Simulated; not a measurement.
A nudged elastic band was laid between two geometries of Al2H4O (7 atoms, charge 0, multiplicity 1).

Computed with RKS CAM-B3LYP-D4/def2-SVP.

```
movable images  : 7
climbing image  : yes
spring          : 5.0 eV/Å²
optimiser       : quadratic models (default)
start path      : through a guess of the saddle point
force threshold : 0.05 eV/Å
iteration limit : 60
end points      : relaxed
```

Initial state:

```xyz
7
Properties=species:S:1:pos:R:3
O -1.758 -0.903 -0.391
Al -0.411 0.061 -0.811
Al 1.323 0.344 1.058
H -2.501 -1.114 -0.962
H -0.382 0.667 -2.286
H 2.537 -0.668 1.245
H 1.253 1.544 2.102
```

Final state:

```xyz
7
Properties=species:S:1:pos:R:3
O -2.339 -1.202 -0.556
Al -0.892 -0.472 -0.206
Al 1.494 0.744 0.341
H -3.172 -1.621 -0.756
H 1.656 1.458 -1.073
H 0.989 1.610 1.579
H 2.325 -0.584 0.625
```

**Question.** What changes between the two ends?

**Answer.** Bonds broken: Al2–H5. Bonds formed: Al3–H5.

**Question.** What energy profile does the band end with?

**Answer.** It converged. The highest image is number 4 of 0 to 8, 58.3 kJ/mol above the first end and 52.3 kJ/mol above the last; the last end lies 6.0 kJ/mol above the first. A vibrational analysis at the climbing image gives one clearly imaginary mode, 291i cm⁻¹: a first-order saddle point. The orbitals stay closed-shell, which can raise the energy where a bond breaks towards radicals; this wasn't checked here.

```tsv
image	path coordinate (Å)	energy (kJ/mol)	Al2–H5 (Å)	Al3–H5 (Å)
0	0.00	0.0	1.59	3.77
1	1.56	3.6	1.59	3.76
2	3.12	3.4	1.59	3.77
3	4.68	5.6	1.59	3.54
4	6.24	58.3	1.69	2.35
5	6.94	21.0	2.14	1.70
6	7.64	10.7	2.74	1.61
7	8.33	7.3	3.09	1.60
8	9.03	6.0	3.31	1.59
```

**Question.** What is the geometry of the highest image?

**Answer.** 
```xyz
7
Properties=species:S:1:pos:R:3
O -1.615 -1.240 -1.423
Al -0.398 -0.514 -0.503
Al 1.518 0.297 0.691
H -2.535 -0.985 -1.521
H -0.744 0.866 0.407
H 1.579 -0.043 2.235
H 2.256 1.551 0.068
```

**Question.** What are the harmonic wavenumbers there?

**Answer.** 291i, 124, 301, 334, 399, 436, 533, 540, 613, 759, 928, 1568, 1942, 1956, 3954 cm⁻¹.

Run time: 3.7 min on 2 threads of Intel(R) Xeon(R) Platinum 8375C CPU @ 2.90GHz (Ice Lake), on a shared host, peak memory 0.16 GiB.
